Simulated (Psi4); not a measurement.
**MgNH3 (SMILES [NH2][MgH]): HSE06/def2-TZVPP**

Aim: the vertical ionisation energy of MgNH3 at HSE06/def2-TZVPP, from 2 runs. 

The calculation is run with Psi4 1.11.

1 further run of the same task is left out (set aside as unsound or not needed).

## Step 1: The molecule

The species is MgNH3 (5 atoms), meant as a singlet with charge 0. SMILES: `[NH2][MgH]`. The shape is that of a PBE0-D4/def2-TZVP optimisation.

Bond lengths: N1–Mg2 1.888 Å, N1–H3 1.009 Å, N1–H4 1.009 Å, Mg2–H5 1.698 Å. Angles: N1–Mg2–H5 180.0°, Mg2–N1–H3 126.6°, Mg2–N1–H4 126.6°, H3–N1–H4 106.9°.

## Step 2: A single-point energy at HSE06/def2-TZVPP

Contents of job.dat:

```
memory 1.6 GB

molecule molecule1 {
  N
  Mg 1 R2
  H 1 R3 2 A3
  H 1 R4 3 A4 2 D4
  H 2 R5 4 A5 1 D5

  R2 = 1.888208
  R3 = 1.00935
  A3 = 126.56978
  R4 = 1.009301
  A4 = 106.87119
  D4 = -179.98519
  R5 = 1.698086
  A5 = 161.95528
  D5 = -179.99551
  symmetry c1
  no_reorient
  no_com
}

set globals {
  basis                def2-TZVPP
  puream               true
  e_convergence        1e-09
  d_convergence        1e-08
  scf_type             pk
  dft_radial_points    99
  dft_spherical_points 590
}

result, w = energy('hse06', return_wfn=True)
print_variables()
```

Launch:

```console
$ psi4 -n 1 job.dat job.out
```

job.out:

```text
[...]
  Running in c1 symmetry.
[...]
  Nuclear repulsion =   41.079149138658472
[...]
  Multiplicity = 1
[...]
  Nalpha       = 11
  Nbeta        = 11
[...]
    Number of basis functions: 105
[...]
   @RKS iter   1:  -256.09205542851942   -2.29570e-01   9.40297e-03 ADIIS/DIIS
[...]
   @RKS iter  11:  -256.50121440459003   -3.80851e-12   1.50925e-09 DIIS
[...]
    Orbital Energies [Eh]
    ---------------------
    Doubly Occupied:
       1A    -46.904010     2A    -14.299096     3A     -3.120679
       4A     -1.847230     5A     -1.845825     6A     -1.838035
       7A     -0.786741     8A     -0.430544     9A     -0.342725
      10A     -0.267433    11A     -0.216048
[...]
  @RKS Final Energy:  -256.50121440459003
   => Energetics <=
    Nuclear Repulsion Energy =             41.0791491386584724
    One-Electron Energy =                -437.8727428628718030
    Two-Electron Energy =                 159.1019746207858816
    DFT Exchange-Correlation Energy =     -18.8095953011625525
    Empirical Dispersion Energy =           0.0000000000000000
    VV10 Nonlocal Energy =                  0.0000000000000000
    Total Energy =                       -256.5012144045900300
[...]
 Multipole Moments:
 ------------------------------------------------------------------------------------
     Multipole            Electronic (a.u.)      Nuclear  (a.u.)        Total (a.u.)
 ------------------------------------------------------------------------------------
 L = 1.  Multiply by 2.5417464519 to convert [e a0] to [Debye]
 Dipole X            :         -0.0001977            0.0002526            0.0000549
 Dipole Y            :          0.0003470           -0.0002183            0.0001287
 Dipole Z            :          0.7198427           -1.0221599           -0.3023172
 Magnitude           :                                                    0.3023172
[...]
```

Wall time 40 s (1 thread of Intel Xeon Platinum 8259CL at 2.50GHz (Skylake/Cascade Lake), shared host); peak memory 0.75 GiB.

## Step 3: The doublet cation: energy and forces at UHSE06/def2-TZVPP

Contents of h3mgn.xyz:

```xyz
5
H3MgN
N     -0.186700    -0.836100     0.120700
Mg     0.247800     0.979200    -0.164300
H     -0.873300    -1.376600    -0.384500
H      0.223400    -1.451800     0.807300
H      0.638700     2.611700    -0.420500
```

Contents of run_ase.py:

```python
import numpy as np
from ase.calculators.psi4 import Psi4
from ase.io import read

a = read('h3mgn.xyz')
calc = Psi4(atoms=a, method='hse06', basis='def2-TZVPP', memory='1600MB', num_threads=1, charge=1, multiplicity=2, label='h3mgn', reference='uks')
calc.psi4.set_options({'puream': True, 'e_convergence': 1e-09, 'd_convergence': 1e-08, 'scf_type': 'pk', 'dft_radial_points': 99, 'dft_spherical_points': 590, 'maxiter': 200})
a.calc = calc

forces = a.get_forces()
print(f'energy: {a.get_potential_energy():.6f} eV')
print('forces / eV A^-1')
print(np.round(forces, 5))
```

Launch:

```console
$ python run_ase.py
```

h3mgn.dat:

```text
[...]
  Running in c1 symmetry.
[...]
  Nuclear repulsion =   41.079150842201919
[...]
  Multiplicity = 2
[...]
  Nalpha       = 11
  Nbeta        = 10
[...]
    Number of basis functions: 105
[...]
   @UKS iter   1:  -255.70930011692406    1.53185e-01   9.33461e-03 ADIIS/DIIS
[...]
   @UKS iter  26:  -256.17954167586993    5.44674e-10   3.82963e-09 DIIS
[...]
   @S^2 Observed:                7.536429732E-01
[...]
    Orbital Energies [Eh]
    ---------------------
    Alpha Occupied:
       1A    -47.146211     2A    -14.702135     3A     -3.361809
       4A     -2.086649     5A     -2.086641     6A     -2.080384
       7A     -1.178639     8A     -0.786317     9A     -0.698439
      10A     -0.641516    11A     -0.445548
    Alpha Virtual:
      12A     -0.239659    13A     -0.203523    14A     -0.193950
      15A     -0.151734    16A     -0.121980    17A     -0.078149
      18A     -0.061727    19A     -0.060387    20A     -0.052172
      21A     -0.049433    22A     -0.021574    23A      0.070306
      24A      0.089140    25A      0.093644    26A      0.116482
[...]
  @UKS Final Energy:  -256.17954167586993
   => Energetics <=
    Nuclear Repulsion Energy =             41.0791508422019191
    One-Electron Energy =                -431.5148578717818282
    Two-Electron Energy =                 152.8470358678746379
    DFT Exchange-Correlation Energy =     -18.5908705141646102
    Empirical Dispersion Energy =           0.0000000000000000
    VV10 Nonlocal Energy =                  0.0000000000000000
    Total Energy =                       -256.1795416758699275
[...]
 Multipole Moments:
 ------------------------------------------------------------------------------------
     Multipole            Electronic (a.u.)      Nuclear  (a.u.)        Total (a.u.)
 ------------------------------------------------------------------------------------
 L = 1.  Multiply by 2.5417464519 to convert [e a0] to [Debye]
 Dipole X            :         -0.1780474           -0.2348870           -0.4129344
 Dipole Y            :         -0.7299282           -0.9827700           -1.7126981
 Dipole Z            :          0.1171996            0.1542751            0.2714747
 Magnitude           :                                                    1.7825679
[...]
  -Total Gradient:
     Atom            X                  Y                   Z
    ------   -----------------  -----------------  -----------------
       1        0.008684899442     0.034319219121    -0.005774429056
       2       -0.013905560975    -0.057963865321     0.009130522152
       3        0.008455887488     0.007909744157     0.006071450045
       4       -0.004838980544     0.008850895131    -0.008388443201
       5        0.001597821461     0.006859227783    -0.001035211629
[...]
```

The script printed:

```text
energy: -6971.000400 eV
forces / eV A^-1
[[-0.4466  -1.76477  0.29693]
 [ 0.71505  2.98062 -0.46951]
 [-0.43482 -0.40674 -0.31221]
 [ 0.24883 -0.45513  0.43135]
 [-0.08216 -0.35272  0.05323]]
```

Run time: 1.9 min. Hardware: 1 thread of Intel Xeon Platinum 8259CL at 2.50GHz (Skylake/Cascade Lake), shared host; peak memory 0.77 GiB.

## Step 4: Outcome

Level: HSE06/def2-TZVPP.

| quantity | value |
| --- | --- |
| singlet MgNH3: total energy | -256.50121 Eh |
| singlet MgNH3: dipole moment | 0.77 D |
| singlet MgNH3: HOMO energy | -5.88 eV |
| singlet MgNH3: LUMO energy | -0.82 eV |
| singlet MgNH3: HOMO–LUMO gap | 5.05 eV |
| doublet cation: total energy | -256.17954 Eh |
| doublet cation: HOMO energy (highest over α and β) | -12.12 eV |
| doublet cation: LUMO energy (lowest over α and β) | -11.64 eV |
| doublet cation: ⟨S²⟩ | 0.754 |
| doublet cation: largest force on an atom | 3.101 eV/Å |
| vertical ionisation energy (to the doublet cation) | 8.753 eV |

What this shows: Removing an electron at fixed nuclei costs 8.75 eV (202 kcal/mol). The negative HOMO energy of the first species, 5.88 eV, lies 2.87 eV below that difference.
